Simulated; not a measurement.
## What a trial cell of SiAs relaxes into

Theory: DFT PBE, scalar-relativistic, plane waves, PAW. Cutoff 420 eV, Γ-centred k mesh, Gaussian smearing, no spin polarisation in the final step.

The start puts SiAs on the zinc blende structure type (F-43m, No. 216), with Si in place of Zn, As in place of S, at a guessed volume.

```
Si As
1.0
     0.00000    2.71137    2.71137
     2.71137    0.00000    2.71137
     2.71137    2.71137    0.00000
Si As
1 1
Direct
  0.00000 0.00000 0.00000
  0.75000 0.75000 0.75000
```

Cell and atoms relax at zero pressure; the relaxation can't lower the symmetry of the start. After a coarse first stage the cell is made exact in the group found at 0.06 Å.

The zero of energy is the elements' standard structures at the same level; no fitted shifts are applied.

**Question.** Which crystal results?

**Answer.** It keeps F-43m (No. 216). The result has the zinc blende structure. Conventional cell: a = 5.726 Å. Si has 4 As at 2.48 Å; As has 4 Si at 2.48 Å.

```
Si As
1.0
     0.00000    2.86295    2.86295
     2.86295    0.00000    2.86295
     2.86295    2.86295    0.00000
Si As
1 1
Direct
  0.00000 0.00000 0.00000
  0.75000 0.75000 0.75000
```

**Question.** What are its volume, energy, density and gap?

**Answer.** The volume per atom is 23.47 Å³ and the density is 3.64 g/cm³. The energy over the elements is 0.34 eV/atom. The gap on the 16×16×16 mesh is 0 eV (a metal).

The final run used a 16×16×16 mesh on its 2-atom cell and 0.10 eV smearing. For metals, differences of a few meV/atom aren't resolved. Symmetry constrained the relaxation, so the result can be a saddle point.

Cost: 3 runs of about 1.3 core-minutes in all, on Intel Xeon Platinum 8259CL (Skylake/Cascade Lake) (shared hosts).